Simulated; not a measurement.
**Energy profile**

The step: CHF₂ ([F][CH][F]) + HF → CF + HF + HF; bonds formed: F1–H5, F3–H6; bonds broken: F1–C2, C2–H6, F3–H5 (atoms numbered as in the saddle structure below).

F1  (0.317, 0.722, -0.963)
C2  (0.294, 0.470, 0.871)
F3  (-1.133, -0.948, -0.450)
F4  (1.525, 0.283, 1.105)
H5  (-0.394, -0.030, -1.021)
H6  (-0.608, -0.496, 0.458)
(Å)

Electronic energies by CCSD(T) at an estimated basis limit (MP2 extrapolated from triple and quadruple zeta, plus CCSD(T) − MP2 in triple zeta), on PBE0-D4/def2-TZVP structures; CH$_{2}$F$_{3}$, doublet; no counterpoise correction; spin–orbit coupling, which lowers free halogen atoms and radicals such as OH and SH, is left out. Basis: def2-TZVPP and def2-QZVPP; cores frozen in the correlated methods; orbitals are unrestricted. Extrapolation: Hartree–Fock as exp(−7.88 √X), correlation as X^−2.97.

Problem. Give the profile in kcal/mol, counted from the separated reactants. (Judge from chemistry; the value comes from the calculation.)

Solution. The calculation gives:
| point | kcal/mol |
| --- | --- |
| separated: CHF$_{2}$ (linked as [F][CH][F]; F1, C2, F4, H6; doublet) + HF (F3, H5; singlet) | 0.00 |
| start structure | -2.85 |
| saddle | 58.11 |
| end structure | 43.47 |
| separated: HF (F1, H5; singlet) + CF (linked as [C][F]; C2, F4; doublet) + HF (F3, H6; singlet) | 53.39 |

No T1 diagnostic of these runs exceeds 0.020. ⟨S²⟩ of the unrestricted Hartree–Fock references: 0.76 (a pure state has 0.75).

For scale, one of the runs: CCSD(T)/def2-TZVPP, 152 basis functions, launched by `dft run in.yaml --threads 4 --pin off --events-out ev --progress --plain --max-ram 9574MiB`. Time: 100 s of wall clock on 4 CPU threads of an Arm Neoverse V1; the host was shared. Peak host memory: 3 GiB.
